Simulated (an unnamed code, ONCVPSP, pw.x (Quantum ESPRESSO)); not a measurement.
# Equation-of-state test of one ONCV potential (curium)

curium (Cm), optimised norm-conserving Vanderbilt (ONCV), made with ONCVPSP 4.0.1 (PBE, scalar-relativistic). Core [Xe] 4f14 5d10, reference 5f7 6s2 6p6 6d1 7s1.5 7p0.5. Waves: 6s+7s: rc 2.05 bohr, ncon 3, nbas 7, qcut 6.4 1/bohr, 2 projectors; 6p+7p: rc 2.45 bohr, ncon 3, nbas 6, qcut 4.5 1/bohr, 2 projectors; 6d: rc 2.55 bohr, ncon 4, nbas 8, qcut 4.1 1/bohr, 2 projectors, debl 1.8 Ha; 5f: rc 1.65 bohr, ncon 5, nbas 10, qcut 11.9 1/bohr, 2 projectors, debl 3.9 Ha. Local part: polynomial inside 1.65 bohr (lpopt 5, dvloc0 -1 Ha). Core correction: none.

Atomic tests: cutoffs needed: 52 Ha and 58 Ha (the cutoffs (Ha) at which the residual kinetic energy of the hardest occupied pseudo-wave falls to 1 and 0.1 mHa per electron); ghost test: no bound ghost flagged; GHOST(+) flagged for s at 53.1 eV; largest excitation error: -79 meV (all-electron minus pseudo) for 5f7 6s1 6p6 6d1 7s2 7p0, out of 4 test configurations.

Crystal test: fcc Cm in pw.x 7.5, no spin, 12³ k-points, Fermi–Dirac smearing 0.01 Ry, cutoffs 135/540 Ry. The reference is all-electron LAPW (unnamed code) with the same functional, mesh and smearing; V0 and B0 come from Birch–Murnaghan fits to the pressures at five volumes. Errors are pseudo minus all-electron; Δ is the rms difference of the E(V) curves that follow from these fits, minima aligned, over ±6 % about the mean V0. Mesh and smearing are coarse, so the numbers serve the comparison and aren't converged zero-temperature values; the lattice is a test structure that the element need not adopt. Spin polarisation and strong correlation are left out, which matters for this element.

The all-electron pressure does not pass through zero within these volumes, so pressures are compared.

Task: How far does the potential miss the all-electron equation of state?

Result: mean pressure error (GPa): +0.94.

| V (Å³/atom) | P all-electron (GPa) | P pseudo (GPa) |
| --- | --- | --- |
| 28.474 | -12.41 | -10.86 |
| 29.224 | -12.18 | -11.01 |
| 29.973 | -11.93 | -11.06 |
| 30.722 | -11.68 | -11.04 |
| 31.472 | -11.41 | -10.97 |

Task: At the middle volume, how do free energy and pressure move when the wave cutoff is lowered (ecutrho kept at four times it)?

Result:

```json
{"cutoff (Ry)": "61", "shift of F (meV/atom)": "+20045.8", "shift of P (GPa)": "-351.87"}
{"cutoff (Ry)": "81", "shift of F (meV/atom)": "+3187.9", "shift of P (GPa)": "-100.91"}
{"cutoff (Ry)": "108", "shift of F (meV/atom)": "+80.1", "shift of P (GPa)": "-5.14"}
```

The run at the middle volume (72 k-points, 12 iterations) took about 2.4 min on one core of a shared host (Intel(R) Xeon(R) Platinum 8488C, 96 threads, 744 GiB, load 66).
